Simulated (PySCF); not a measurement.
Isomers of C4H5FO.

All values: wB97X-D/def2-SVPD (PySCF) at PBE0-D3(BJ)/def2-SVP geometries, gas phase, one conformer each. Core orbitals are frozen in the response; Δα² is half the sum of the squared differences of the principal polarisabilities.

Question: Rank by vertical ionisation energy (ΔSCF), lowest first.
A. `[CH2:1]=[C:2]([CH:3]=[O:4])[CH2:5][F:6]` with C1–C2–C3–O4 180°, C1–C2–C5–F6 0°
B. `[O:1]=[C:2]1[CH2:3][CH:4]([F:5])[CH2:6]1` with O1–C2–C3–C4 -163°, C2–C3–C4–F5 -131°, C3–C4–C6–C2 13°, O1–C2–C6–C4 163°
C. `[OH:1][C@H:2]1[CH2:3][CH:4]=[C:5]1[F:6]` with H–O1–C2–C3 -171°
D. `[F:1][C@@H:2]1[CH:3]=[CH:4][O:5][CH2:6]1` with F1–C2–C3–C4 -106°, C3–C4–O5–C6 -5°, C4–O5–C6–C2 13°, F1–C2–C6–O5 103°

Answer: D (9.21 eV), C (9.65 eV), B (9.91 eV), A (10.24 eV).

Question: Rank by HOMO–LUMO gap, lowest first.
A. `[CH2:1]=[C:2]([CH:3]=[O:4])[CH2:5][F:6]` with C1–C2–C3–O4 180°, C1–C2–C5–F6 0°
B. `[F:1][C@@H:2]1[CH:3]=[CH:4][O:5][CH2:6]1` with F1–C2–C3–C4 -106°, C3–C4–O5–C6 -5°, C4–O5–C6–C2 13°, F1–C2–C6–O5 103°
C. `[OH:1][C@H:2]1[CH2:3][CH:4]=[C:5]1[F:6]` with H–O1–C2–C3 -171°
D. `[O:1]=[C:2]1[CH2:3][CH:4]([F:5])[CH2:6]1` with O1–C2–C3–C4 -163°, C2–C3–C4–F5 -131°, C3–C4–C6–C2 13°, O1–C2–C6–C4 163°

Answer: A (9.57 eV), D (10.25 eV), B (10.66 eV), C (11.06 eV).

Question: Rank by dipole moment, lowest first.
A. `[CH2:1]=[C:2]([CH:3]=[O:4])[CH2:5][F:6]` with C1–C2–C3–O4 180°, C1–C2–C5–F6 0°
B. `[O:1]=[C:2]1[CH2:3][CH:4]([F:5])[CH2:6]1` with O1–C2–C3–C4 -163°, C2–C3–C4–F5 -131°, C3–C4–C6–C2 13°, O1–C2–C6–C4 163°
C. `[OH:1][C@H:2]1[CH2:3][CH:4]=[C:5]1[F:6]` with H–O1–C2–C3 -171°

Answer: C (1.10 D), B (1.68 D), A (2.21 D).

All values together:

```csv
SMILES,μ (D),HOMO (eV),LUMO (eV),α (Å³),Δα (Å³),ΔSCF removal energy (eV)
O=C1CC(F)C1,1.68,-9.47,0.78,7.23,1.95,9.91
O[C@H]1CC=C1F,1.10,-9.23,1.83,7.46,2.24,9.65
C=C(C=O)CF,2.21,-9.86,-0.29,8.01,4.43,10.24
F[C@@H]1C=COC1,1.76,-8.82,1.84,7.35,1.99,9.21
```

Conformers: `[O:1]=[C:2]1[CH2:3][CH:4]([F:5])[CH2:6]1` with O1–C2–C3–C4 -163°, C2–C3–C4–F5 -131°, C3–C4–C6–C2 13°, O1–C2–C6–C4 163°; `[OH:1][C@H:2]1[CH2:3][CH:4]=[C:5]1[F:6]` with H–O1–C2–C3 -171°; `[CH2:1]=[C:2]([CH:3]=[O:4])[CH2:5][F:6]` with C1–C2–C3–O4 180°, C1–C2–C5–F6 0°; `[F:1][C@@H:2]1[CH:3]=[CH:4][O:5][CH2:6]1` with F1–C2–C3–C4 -106°, C3–C4–O5–C6 -5°, C4–O5–C6–C2 13°, F1–C2–C6–O5 103°.

Time and hardware: 4 timed runs behind this (TDDFT wB97X-D/def2-SVPD; inputs of 11 atoms) needed 37 to 81 s of wall time each, on one thread of Arm Neoverse V1 (where recorded). Some hosts were shared with other jobs, which can slow a run.
